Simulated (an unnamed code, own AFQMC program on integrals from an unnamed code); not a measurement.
**Breaking Al2–C1 in CH4AlFS, singlet**

```xyz
8

C    -0.1457    1.3582   -0.1836
Al    0.3244   -0.4962    0.1050
F     1.9003   -0.9409    0.4312
S    -1.1144   -2.1322    0.0294
H    -1.2287    1.4959   -0.3256
H     0.1704    1.9792    0.6703
H     0.3675    1.7537   -1.0755
H    -0.1816   -3.0748    0.2931
```

Products: AlHSF (doublet; F–Al–SH) and CH$_{3}$ (doublet), each relaxed with PBE0/def2-SVP like the molecule; electronic energies without zero-point terms. Determinants: RHF, UHF and UHF in that order.

Basis def2-TZVP. Only valence electrons are correlated. Integrals, coupled cluster, full CI and functionals: unnamed code; the random walks run on the same integrals in our own AFQMC program. The CISD trial takes its coefficients from CCSD amplitudes. Released means that phaseless walkers are propagated on without the constraint, phases kept. Error bars are statistical, one sigma. The errors of all members are added in quadrature.

No full CI on the walks' own integrals is used here. The released AFQMC energy serves as the reference, which it does only where one determinant dominates, the energy is flat over the last release times and near the phaseless one (40 meV or 2 meV an electron, half that with transition metals). On small molecules, where full CI could be run and the noise was under 10 meV, such values lay within 10 meV of it in 19 cases of 20, a flattering rate, since the rule was set on those same cases; what remains of the bias isn't in the error bar. Each member takes its own surest rung, up to full CI.

The best estimate is CCSD(T) at the basis-set limit (CBS: def2-TZVPP and def2-QZVPP, with their diffuse functions for anions and beside diffuse sets, CCSD(T) itself extrapolated) plus the step from CCSD(T) to AFQMC with the constraint released in def2-TZVP. Rows without CBS are in def2-TZVP; B2PLYP and the wave-function rows carry a basis error of their own. Core correlation and relativity beyond core potentials are missing, and ± holds the sampling alone.

Cautions: CH₄AlFS (singlet): the released value is read at 0.90 1/Eh with a noise of 16 meV, more than in the cases checked (meV from the phaseless value at times in 1/Eh: -2 ± 12 at 0.21, 0 ± 13 at 0.42, -8 ± 15 at 0.63, 12 ± 16 at 0.90); AlHSF (doublet): the released value is read at 1.50 1/Eh with a noise of 11 meV, more than in the cases checked (meV from the phaseless value at times in 1/Eh: -10 ± 7 at 0.24, -7 ± 6 at 0.51, -13 ± 7 at 0.99, -10 ± 11 at 1.50).

```tsv
level	bond energy (kcal/mol)
MP2	86.7
PBE	82.0
B3LYP	80.5
```

Task: From these cheaper values, estimate the bond energy at the level of the best estimate.

Result: 86.8 ± 0.4 kcal/mol (best estimate, highest rung released AFQMC).

| level | bond energy (kcal/mol) | error against the best estimate (kcal/mol) |
| --- | --- | --- |
| HF | 59.8 | -26.9 ± 0.4 |
| CCSD | 83.1 | -3.6 ± 0.4 |
| CCSD(T) | 84.8 | -2.0 ± 0.4 |
| ph-AFQMC/CISD | 85.0 ± 0.3 | -1.8 ± 0.5 |
| released AFQMC | 84.5 ± 0.4 | -2.3 |
| HF/CBS | 59.6 | -27.2 ± 0.4 |
| MP2/CBS | 89.3 | 2.6 ± 0.4 |
| CCSD(T)/CBS | 87.1 | 0.3 ± 0.4 |
| r2SCAN | 79.8 | -6.9 ± 0.4 |
| PBE0 | 82.3 | -4.5 ± 0.4 |
| wB97M-V | 88.8 | 2.1 ± 0.4 |
| B2PLYP | 83.1 | -3.7 ± 0.4 |

Correlation beyond CCSD(T) changes it by less than twice the noise. Going to the basis-set limit adds 2.3 kcal/mol at CCSD(T). The perturbative (T) step is worth +1.6 kcal/mol. The functionals spread over 9.0 kcal/mol; wB97M-V and B2PLYP come nearest and r2SCAN is 6.9 kcal/mol too low.

Best estimates are given only where the step beyond CCSD(T) is under 0.3 eV and no member's determinant is very poor (T1 over 0.05, or 0.07 for open shells, ⟨S²⟩ too high by 0.3, two states mixed), so the hardest cases are missing from such tables.

The functionals ran in a triple-zeta set and keep a basis error of their own, a few kJ/mol for each bond in atomization energies and more for double hybrids, so close places among them and the extrapolated levels can swap.

Each member of a difference takes its own highest rung, so a best estimate needn't equal the limit plus the step of one row. Released energies are given only where the last usable release times agree within the noise; a slower fall can still hide under it.

Timing: wall time, on AMD EPYC 7R13 (Zen 3). PBE/def2-TZVP in the unnamed code (2 runs), 1.7 to 4.1 s each on one thread; PBE0/def2-TZVP in the unnamed code (2 runs), 2.5 to 5.5 s each on one thread; CCSD(T)/def2-TZVP in the unnamed code (2 runs), 4.4 to 5.5 s each on one NVIDIA H100 GPU, with one thread; B2PLYP/def2-TZVP in the unnamed code (2 runs), 3.7 to 7.5 s each on one thread; wB97M-V/def2-TZVP in the unnamed code (2 runs), 8.5 to 18 s each on one thread. The times give a sense of scale, and aren't a controlled comparison. The hosts and some GPUs were shared, and the unnamed code was a development build.
